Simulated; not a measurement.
# CO (triplet): from Hartree-Fock to the top rungs at distance O1–C2 = 4.031 Å, 6-31G

An exercise on one series of results from a longer session: the logs are not shown, and one member is left open.

Computed with an electronic-structure code, Gaussian basis. Level: 6-31G, core rule «outside noble gas», up to 2 orbitals frozen.

The runs, in order: UHF; CCSD(T) on ROHF; CCSD(T) on UHF; BCCD(T) on ROHF; CISD as a restricted active space (open shells left free, so some higher excitations enter); CCSDT(Q) on ROHF; CCSDT(Q) on UHF; CISDTQ; CASSCF and MRCISD+Q, 4 electrons in 4 orbitals; CASSCF and NEVPT2, 4 electrons in 4 orbitals; CASSCF and MRCISD+Q, 10 electrons in 8 orbitals; CASSCF and NEVPT2, 10 electrons in 8 orbitals; Full CI; Full CI in the symmetry of the determinant.

22 further runs of the same task are left out: 1 for a known fault of the program, 16 that didn't finish, 5 set aside as unsound or not needed. Runs told in other sessions of the task aren't counted.

## The geometry

The geometry derives from a PBE0/def2-TZVP stationary point (not a proven minimum). One bond is set to the value named and the two fragments are kept rigid.

2 atoms, charge 0, spin multiplicity 3.

Atoms are counted from 1 here; the program's logs count them from 0.

No contacts short enough for the rule that draws bonds.

Set-up of the first run:

Input file in.yaml:

```yaml
crystal:
  periodic: [false, false, false]
  atoms:
    - {symbol: O, position_ang: [0.000000, 0.000000, 0.000000]}
    - {symbol: C, position_ang: [0.000000, 0.000000, 4.031000]}
basis:
  gaussian: {orbitals: 6-31G}
magnetization: {spin_polarized: true, initial_magnetization: 2}
hamiltonian: {xc: hf}
output: {orbitals: {seedname: orbitals}}
```

On the command line:

```
dft run in.yaml --threads 1 --pin off --events-out ev --progress --plain --max-ram 2393MiB
```

Among the steps run: UHF; CCSD(T) on ROHF; CCSD(T) on UHF; BCCD(T) on ROHF; CISD as a restricted active space (open shells left free, so some higher excitations enter); CCSDT(Q) on ROHF; CCSDT(Q) on UHF; CISDTQ; CASSCF and MRCISD+Q, 4 electrons in 4 orbitals; CASSCF and NEVPT2, 4 electrons in 4 orbitals; CASSCF and MRCISD+Q, 10 electrons in 8 orbitals; CASSCF and NEVPT2, 10 electrons in 8 orbitals; Full CI; Full CI in the symmetry of the determinant.

One table of the session follows, with a row left open; its other results are not shown here.

| method | from FCI (meV) |
| --- | --- |
| UHF | +3447.3 |
| UMP2 | +1404.1 |
| UCCSD | +175.2 |
| UCCSD(T) | +20.0 |
| UCCSDT | +4.1 |
| UCCSDT(Q) | +2.7 |
| CASSCF pair | +2692.4 |
| NEVPT2 pair | +681.2 |
| MRCISD pair | ? |
| MRCISD+Q pair | -1.6 |
| FCI | 0 |

Estimate the missing values for MRCISD pair.

The run gave: from FCI (meV): +121.3. In the column «from FCI (meV)» it lies between UCCSD(T) (+20.0) and UCCSD (+175.2).

Left out of the table: CASSCF valence, NEVPT2 valence, MRCISD valence, MRCISD+Q valence (the active space lost an orbital or holds another state than full CI finds).

Caveats from the session: The report flags that the cluster equations may have other roots. The determinant of CCSDT(Q) (⟨S²⟩ 3.00) is far from a pure spin state, so its energy mixes those of several spin states; high orders of coupled cluster remove much of that, low ones don't. Left out of the table: ROHF, RMP2, CISD, RCCSD, RCCSD(T), BCCD(T), RCCSDT, CISDTQ, RCCSDT(Q) (another determinant or state than the rows shown). The program flags UCCSD(T), UCCSDT(Q) as in doubt, so those rows may rest on another solution. Levels on UHF freeze UHF's core orbitals, full CI those of ROHF, so the U rows can settle a little off it for that reason alone. Warnings in the runs' records: large orbital response.

Run times: 14 timed runs behind this (inputs of 2 atoms) took 0.54 s to 2.7 min of wall time each (median 3.9 s), on one thread of Arm Neoverse V1. Of these: BCCD(T)/6-31G, 4 s; CCSD(T)/6-31G (2 runs), 3.9 to 5.5 s each; CCSDT(Q)/6-31G (2 runs), 14 to 29 s each. This isn't a like-for-like benchmark. The hosts were shared, and the program was a development build.
